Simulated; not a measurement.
Consider the substitution at a C–O bond: `Oc1cccs1` + HCl → `Clc1cccs1` + H₂O.

Isolated molecules relaxed with PBE0-D4/def2-TZVP; ΔE leaves out vibrations. CBS: MP2 limit from def2 TZ/QZ plus the TZ coupled-cluster correction, frozen cores. This one scheme is used for every species. DFT in def2-TZVPP. B3LYP here is the variant with VWN-RPA as its local correlation; programs differ in this. HSE06 is defined as in plane-wave codes. One conformer a species, not always the lowest.

| level | ΔE (kJ/mol) |
| --- | --- |
| LDA (SPW92) | -2.0 |
| r2SCAN-D4 | -7.4 |
| B3LYP-D4 | -9.4 |
| HSE06-D4 | -9.4 |
| CAM-B3LYP-D4 | -4.2 |
| r2SCAN0 | -6.7 |
| HSE06 | -7.4 |
| HF/def2-TZVPP | 3.4 |

Question: What does CCSD(T)/CBS give? (Estimate.)

Answer: the program gave: -17.6 kJ/mol. The listed levels differ from it by 15.6, 10.2, 8.2, 8.2, 13.4, 10.9, 10.2, 21.0 kJ/mol.

Question: What do rigid-rotor, harmonic-oscillator terms from PBE0-D4/def2-TZVP frequencies (298.15 K, 1 bar) make of the CCSD(T)/CBS value? (An estimate is asked.)

Answer: The calculation gave: ΔZPE = +3.4 kJ/mol, ΔH = -13.5 kJ/mol, ΔS = 5 J/(mol·K), ΔG = -15.1 kJ/mol.

Largest T1 diagnostic among the species: 0.013.

The D4 term adds −4.1 kJ/mol with B3LYP and −2.1 kJ/mol with PBE0; it sums over pairs of atoms, weighted by their polarisabilities, and B3LYP, whose exchange is more repulsive, gets the larger term. At CCSD(T), def2-SVP lies +26.8 kJ/mol from the extrapolated value and def2-TZVPP +6.4 kJ/mol.

CCSD(T)/CBS has its own doubt, a few kJ/mol and more with outer-core shells, so smaller differences from it don't rank the levels.

Wall-clock times of runs on species here (2 to 10 atoms): CCSD(T)/def2-TZVPP single point (4 runs), 0.25 s to 4.8 min each on 2 to 4 threads, plus one NVIDIA H100 GPU for one of the runs; PBE0-D4/def2-TZVP vibrational analysis (4 runs), 0.8 s to 4.4 min each on 2 to 4 threads, plus one NVIDIA H100 GPU for one of the runs. The processor was Arm Neoverse N1 (where recorded). Some hosts and some GPUs were shared, so the times are rough. The program was a development build.
